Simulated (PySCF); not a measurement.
# HNCO (isocyanic acid) at CCSD(T)/STO-6G

What is the vertical singlet–triplet gap of HNCO (isocyanic acid) at CCSD(T)/STO-6G? Input form: a Python script.

Program for the calculation: PySCF 2.14.0.

6 further runs of the same task are left out: 6 set aside as unsound or not needed.

## 1. The structure to begin with

The species is HNCO (4 atoms), meant as a singlet with charge 0. As SMILES, `N=C=O`. The shape is that of a PBE0-D4/def2-TZVP optimisation.

Bond lengths: N1–C2 1.208 Å, C2–O3 1.161 Å, N1–H4 1.004 Å. Angles: N1–C2–O3 173.0°, C2–N1–H4 125.4°.

## 2. The energy at CCSD(T)/STO-6G

input.py

```python
from pyscf import gto, scf, cc

system = gto.M(
    atom='''
N        0.505000      -0.390800      -0.422600
C       -0.462300       0.160800       0.046400
O       -1.461800       0.645200       0.383400
H        1.419000      -0.415200      -0.007200
''',
    verbose=4,
    max_memory=1860,
    basis='sto-6g',
)

mf = scf.RHF(system)
mf.conv_tol = 1e-10
mf.kernel()
if not mf.converged:
    mf = mf.newton().run(mf.mo_coeff, mf.mo_occ)

mycc = cc.CCSD(mf, frozen=3)
mycc.kernel()
e_t = mycc.ccsd_t()
etot = mycc.e_tot + e_t
print('Final energy', etot)
```

Launch:

```console
$ OMP_NUM_THREADS=1 python input.py
```

Standard output:

```text
PySCF version 2.14.0

[INPUT] num. atoms = 4
[INPUT] num. electrons = 22
[INPUT] charge = 0
[INPUT] spin (= nelec alpha-beta = 2S) = 0
[INPUT] symmetry False subgroup None
[INPUT] Mole.unit = angstrom
[INPUT] Symbol           X                Y                Z      unit          X                Y                Z       unit  Magmom
[INPUT]  1 N      0.505000000000  -0.390800000000  -0.422600000000 AA    0.954311692905  -0.738504969480  -0.798598260241 Bohr   0.0
[INPUT]  2 C     -0.462300000000   0.160800000000   0.046400000000 AA   -0.873620387386   0.303867960830   0.087683292180 Bohr   0.0
[INPUT]  3 O     -1.461800000000   0.645200000000   0.383400000000 AA   -2.762401648889   1.219251295569   0.724520996158 Bohr   0.0
[INPUT]  4 H      1.419000000000  -0.415200000000  -0.007200000000 AA    2.681521370758  -0.784614286919  -0.013606028097 Bohr   0.0

nuclear repulsion = 59.4805940974794
number of shells = 10
number of NR pGTOs = 96
number of NR cGTOs = 16
basis = sto-6g
ecp = {}

******** <class 'pyscf.scf.hf.RHF'> ********
method = RHF
initial guess = minao
damping factor = 0
level_shift factor = 0
DIIS = <class 'pyscf.scf.diis.CDIIS'>
diis_start_cycle = 1
diis_space = 8
diis_damp = 0
SCF conv_tol = 1e-10
SCF conv_tol_grad = None
SCF max_cycles = 50
direct_scf = True
direct_scf_tol = 1e-13
Set gradient conv threshold to 1e-05
Initial guess from minao.
init E= -167.928010996075
  HOMO = -0.277436753529528  LUMO = 0.193345261511775  gap/eV = 12.81063
cycle= 1 E= -166.993855965379  delta_E= 0.934  |g|= 0.62  |ddm|= 3.02
  HOMO = -0.299523793108159  LUMO = 0.255215350842831  gap/eV = 15.09522
cycle= 2 E= -167.069239914816  delta_E= -0.0754  |g|= 0.371  |ddm|= 1.05
  HOMO = -0.336761389729946  LUMO = 0.279620967359615  gap/eV = 16.77262
cycle= 3 E= -167.103637225069  delta_E= -0.0344  |g|= 0.0584  |ddm|= 0.419
  HOMO = -0.343249032422005  LUMO = 0.284439809558352  gap/eV = 17.08028
cycle= 4 E= -167.104727833662  delta_E= -0.00109  |g|= 0.0204  |ddm|= 0.0908
  HOMO = -0.343227237616417  LUMO = 0.284436799843531  gap/eV = 17.07961
cycle= 5 E= -167.104954299657  delta_E= -0.000226  |g|= 0.0061  |ddm|= 0.0394
  HOMO = -0.343456348975804  LUMO = 0.284529463104103  gap/eV = 17.08836
cycle= 6 E= -167.105018483692  delta_E= -6.42e-05  |g|= 0.00231  |ddm|= 0.0286
  HOMO = -0.343768066106167  LUMO = 0.285122924916354  gap/eV = 17.11300
cycle= 7 E= -167.105029655637  delta_E= -1.12e-05  |g|= 0.000519  |ddm|= 0.0154
  HOMO = -0.343807615235075  LUMO = 0.285065435352847  gap/eV = 17.11251
cycle= 8 E= -167.10503004561  delta_E= -3.9e-07  |g|= 8.75e-05  |ddm|= 0.00296
  HOMO = -0.343799545515099  LUMO = 0.285080223691573  gap/eV = 17.11269
cycle= 9 E= -167.105030052139  delta_E= -6.53e-09  |g|= 2.16e-05  |ddm|= 0.000303
  HOMO = -0.343796368842524  LUMO = 0.285077933981087  gap/eV = 17.11254
cycle= 10 E= -167.105030052593  delta_E= -4.54e-10  |g|= 3.74e-06  |ddm|= 8.71e-05
  HOMO = -0.343795760604102  LUMO = 0.285078618991731  gap/eV = 17.11254
cycle= 11 E= -167.105030052604  delta_E= -1.16e-11  |g|= 8.32e-07  |ddm|= 1.51e-05
  HOMO = -0.343795717833439  LUMO = 0.285078627742148  gap/eV = 17.11254
Extra cycle  E= -167.105030052604  delta_E= -1.14e-13  |g|= 4.27e-07  |ddm|= 1.38e-06
converged SCF energy = -167.105030052604

******** <class 'pyscf.cc.ccsd.CCSD'> ********
CC2 = 0
CCSD nocc = 8, nmo = 13
frozen orbitals 3
max_cycle = 50
direct = 0
conv_tol = 1e-07
conv_tol_normt = 1e-05
diis_space = 6
diis_start_cycle = 0
diis_start_energy_diff = 1e+09
Init t2, MP2 energy = -167.301696124381  E_corr(MP2) -0.196666071776089
Init E_corr(CCSD) = -0.196666071776156
cycle = 1  E_corr(CCSD) = -0.183293416869867  dE = 0.0133726549  norm(t1,t2) = 0.0871575
cycle = 2  E_corr(CCSD) = -0.199806331300631  dE = -0.0165129144  norm(t1,t2) = 0.0302626
cycle = 3  E_corr(CCSD) = -0.197616297778463  dE = 0.00219003352  norm(t1,t2) = 0.0124188
cycle = 4  E_corr(CCSD) = -0.199500695021567  dE = -0.00188439724  norm(t1,t2) = 0.00430575
cycle = 5  E_corr(CCSD) = -0.199561366210032  dE = -6.06711885e-05  norm(t1,t2) = 0.000667806
cycle = 6  E_corr(CCSD) = -0.199550554826626  dE = 1.08113834e-05  norm(t1,t2) = 0.000292237
cycle = 7  E_corr(CCSD) = -0.199546855913228  dE = 3.6989134e-06  norm(t1,t2) = 5.12257e-05
cycle = 8  E_corr(CCSD) = -0.199547161367177  dE = -3.0545395e-07  norm(t1,t2) = 1.81592e-05
cycle = 9  E_corr(CCSD) = -0.199547319039941  dE = -1.57672764e-07  norm(t1,t2) = 6.76542e-06
cycle = 10  E_corr(CCSD) = -0.199547041710311  dE = 2.7732963e-07  norm(t1,t2) = 2.04607e-06
cycle = 11  E_corr(CCSD) = -0.199547133212626  dE = -9.15023151e-08  norm(t1,t2) = 7.36761e-07
CCSD converged
E(CCSD) = -167.3045771858171  E_corr = -0.1995471332126262
CCSD(T) correction = -0.0168124389501339
Final energy -167.32138962476722
```

Run time: 0.72 s. Hardware: 1 thread of Arm Neoverse V2, shared host; peak memory 0.1 GiB.

## 3. The triplet at the same level

input.xyz

```xyz
4

N      0.505000    -0.390800    -0.422600
C     -0.462300     0.160800     0.046400
O     -1.461800     0.645200     0.383400
H      1.419000    -0.415200    -0.007200
```

run.py

```python
from pyscf import gto, cc

mol = gto.M(
    atom='input.xyz',
    verbose=4,
    spin=2,
    charge=0,
    basis='sto-6g',
    max_memory=1860,
)

mf = mol.UHF()
mf.conv_tol = 1e-10
mf.kernel()
if not mf.converged:
    mf = mf.newton().run(mf.mo_coeff, mf.mo_occ)

mycc = cc.CCSD(mf, frozen=3)
mycc.kernel()
e_t = mycc.ccsd_t()
e_final = mycc.e_tot + e_t
print('E(%s) = %.9f' % ('CCSD(T)', e_final))
```

Launch:

```console
$ OMP_NUM_THREADS=1 python run.py
```

Standard output:

```text
PySCF version 2.14.0

[INPUT] num. atoms = 4
[INPUT] num. electrons = 22
[INPUT] charge = 0
[INPUT] spin (= nelec alpha-beta = 2S) = 2
[INPUT] symmetry False subgroup None
[INPUT] Mole.unit = angstrom
[INPUT] Symbol           X                Y                Z      unit          X                Y                Z       unit  Magmom
[INPUT]  1 N      0.505000000000  -0.390800000000  -0.422600000000 AA    0.954311692905  -0.738504969480  -0.798598260241 Bohr   0.0
[INPUT]  2 C     -0.462300000000   0.160800000000   0.046400000000 AA   -0.873620387386   0.303867960830   0.087683292180 Bohr   0.0
[INPUT]  3 O     -1.461800000000   0.645200000000   0.383400000000 AA   -2.762401648889   1.219251295569   0.724520996158 Bohr   0.0
[INPUT]  4 H      1.419000000000  -0.415200000000  -0.007200000000 AA    2.681521370758  -0.784614286919  -0.013606028097 Bohr   0.0

nuclear repulsion = 59.4805940974794
number of shells = 10
number of NR pGTOs = 96
number of NR cGTOs = 16
basis = sto-6g
ecp = {}

******** <class 'pyscf.scf.uhf.UHF'> ********
method = UHF
initial guess = minao
damping factor = 0
level_shift factor = 0
DIIS = <class 'pyscf.scf.diis.CDIIS'>
diis_start_cycle = 1
diis_space = 8
diis_damp = 0
SCF conv_tol = 1e-10
SCF conv_tol_grad = None
SCF max_cycles = 50
direct_scf = True
direct_scf_tol = 1e-13
number electrons alpha = 12  beta = 10
Set gradient conv threshold to 1e-05
init E= -167.928010996075
[... the frontier-level lines of each cycle are left out ...]


cycle= 1 E= -166.827866910623  delta_E=  1.1  |g|= 0.356  |ddm|=  2.4
cycle= 2 E= -166.899516337009  delta_E= -0.0716  |g|= 0.234  |ddm|= 0.682
cycle= 3 E= -166.931962824273  delta_E= -0.0324  |g|= 0.0551  |ddm|= 0.274
cycle= 4 E= -166.939051554162  delta_E= -0.00709  |g|= 0.0323  |ddm|= 0.148
cycle= 5 E= -166.942446856313  delta_E= -0.0034  |g|= 0.0204  |ddm|= 0.105
cycle= 6 E= -166.944400478204  delta_E= -0.00195  |g|= 0.00887  |ddm|= 0.105
cycle= 7 E= -166.944747434444  delta_E= -0.000347  |g|= 0.00322  |ddm|= 0.0448
cycle= 8 E= -166.944795380069  delta_E= -4.79e-05  |g|= 0.00114  |ddm|= 0.0198
cycle= 9 E= -166.944798227791  delta_E= -2.85e-06  |g|= 0.000342  |ddm|= 0.0048
cycle= 10 E= -166.944798565119  delta_E= -3.37e-07  |g|= 0.000166  |ddm|= 0.00255
cycle= 11 E= -166.944798602546  delta_E= -3.74e-08  |g|= 0.000111  |ddm|= 0.00141
cycle= 12 E= -166.944798639532  delta_E= -3.7e-08  |g|= 2.13e-05  |ddm|= 0.000587
cycle= 13 E= -166.944798640702  delta_E= -1.17e-09  |g|= 6.8e-06  |ddm|= 0.00015
cycle= 14 E= -166.944798640839  delta_E= -1.36e-10  |g|= 2.43e-06  |ddm|= 3.92e-05
cycle= 15 E= -166.944798640856  delta_E= -1.75e-11  |g|= 7.18e-07  |ddm|= 1.84e-05
Extra cycle  E= -166.944798640857  delta_E= -1.17e-12  |g|= 5.19e-07  |ddm|= 2.36e-06
converged SCF energy = -166.944798640857  <S^2> = 2.1543634  2S+1 = 3.101202

******** <class 'pyscf.cc.uccsd.UCCSD'> ********
CC2 = 0
CCSD nocc = (np.int64(9), np.int64(7)), nmo = (13, 13)
frozen orbitals 3
max_cycle = 50
direct = 0
conv_tol = 1e-07
conv_tol_normt = 1e-06
diis_space = 6
diis_start_cycle = 0
diis_start_energy_diff = 1e+09
Init t2, MP2 energy = -0.106522429570209
Init E_corr(UCCSD) = -0.106522429570598
cycle = 1  E_corr(UCCSD) = -0.125408928165348  dE = -0.0188864986  norm(t1,t2) = 0.0869
cycle = 2  E_corr(UCCSD) = -0.135266115747001  dE = -0.00985718758  norm(t1,t2) = 0.0509898
cycle = 3  E_corr(UCCSD) = -0.148721574219111  dE = -0.0134554585  norm(t1,t2) = 0.0336467
cycle = 4  E_corr(UCCSD) = -0.148970816198032  dE = -0.000249241979  norm(t1,t2) = 0.00775674
cycle = 5  E_corr(UCCSD) = -0.148985464556926  dE = -1.46483589e-05  norm(t1,t2) = 0.00417602
cycle = 6  E_corr(UCCSD) = -0.14931357232512  dE = -0.000328107768  norm(t1,t2) = 0.0016711
cycle = 7  E_corr(UCCSD) = -0.149274027772775  dE = 3.95445523e-05  norm(t1,t2) = 0.000743872
cycle = 8  E_corr(UCCSD) = -0.149270103951683  dE = 3.92382109e-06  norm(t1,t2) = 0.000437249
cycle = 9  E_corr(UCCSD) = -0.149248443789832  dE = 2.16601619e-05  norm(t1,t2) = 0.000295779
cycle = 10  E_corr(UCCSD) = -0.149259808945094  dE = -1.13651553e-05  norm(t1,t2) = 0.000157678
cycle = 11  E_corr(UCCSD) = -0.149262717146259  dE = -2.90820117e-06  norm(t1,t2) = 6.28038e-05
cycle = 12  E_corr(UCCSD) = -0.14926318247814  dE = -4.6533188e-07  norm(t1,t2) = 3.5987e-05
cycle = 13  E_corr(UCCSD) = -0.149261905398867  dE = 1.27707927e-06  norm(t1,t2) = 2.14407e-05
cycle = 14  E_corr(UCCSD) = -0.149260915473152  dE = 9.89925714e-07  norm(t1,t2) = 1.13957e-05
cycle = 15  E_corr(UCCSD) = -0.14926078425776  dE = 1.31215393e-07  norm(t1,t2) = 5.80421e-06
cycle = 16  E_corr(UCCSD) = -0.149260883879727  dE = -9.96219672e-08  norm(t1,t2) = 3.12207e-06
cycle = 17  E_corr(UCCSD) = -0.149261040758458  dE = -1.56878731e-07  norm(t1,t2) = 1.95221e-06
cycle = 18  E_corr(UCCSD) = -0.149261093872926  dE = -5.3114468e-08  norm(t1,t2) = 1.28424e-06
cycle = 19  E_corr(UCCSD) = -0.149261090254179  dE = 3.61874727e-09  norm(t1,t2) = 8.15811e-07
UCCSD converged
E(UCCSD) = -167.0940597311116  E_corr = -0.1492610902541788
UCCSD(T) correction = -0.00279227922039566
E(CCSD(T)) = -167.096852010
```

Run time: 0.91 s. Hardware: 1 thread of Arm Neoverse V2, shared host; peak memory 0.12 GiB.

## 4. What came out

Level: CCSD(T)/STO-6G, 3 core orbitals frozen.

```
                                                           quantity          value
                                              singlet: total energy  -167.32139 Eh
                      singlet: dipole moment (Hartree–Fock density)         1.83 D
                       singlet: HOMO energy (Hartree–Fock orbitals)       -9.36 eV
                       singlet: LUMO energy (Hartree–Fock orbitals)        7.76 eV
                     singlet: HOMO–LUMO gap (Hartree–Fock orbitals)       17.11 eV
               singlet: correlation energy (3 core orbitals frozen)     -216.4 mEh
                                            singlet: (T) correction     -16.81 mEh
                                             singlet: T1 diagnostic          0.021
                                              triplet: total energy  -167.09685 Eh
                      triplet: dipole moment (Hartree–Fock density)         1.61 D
triplet: HOMO energy (Hartree–Fock orbitals) (highest over α and β)       -4.00 eV
 triplet: LUMO energy (Hartree–Fock orbitals) (lowest over α and β)        4.31 eV
               triplet: correlation energy (3 core orbitals frozen)     -152.1 mEh
                                            triplet: (T) correction      -2.79 mEh
                         triplet: ⟨S²⟩ of the reference determinant          2.154
                                             triplet: T1 diagnostic          0.032
                   vertical energy of the triplet above the singlet       6.110 eV
```

**Reading.** At this shape the triplet lies 6.11 eV (141 kcal/mol) above the singlet. In a minimal basis such a difference can be off by several eV, whatever the method. The T1 diagnostic (singlet) of 0.021 is above the customary mark for such species, so a single reference may not serve. Mulliken charges (singlet) of the mean-field density run from -0.42 on N1 to +0.43 on C2; they depend strongly on the basis. The triples (singlet) make up 7.8 % of the correlation energy. ⟨S²⟩ (triplet) is 2.15 where a pure triplet has 2.00: the reference is spin-contaminated.
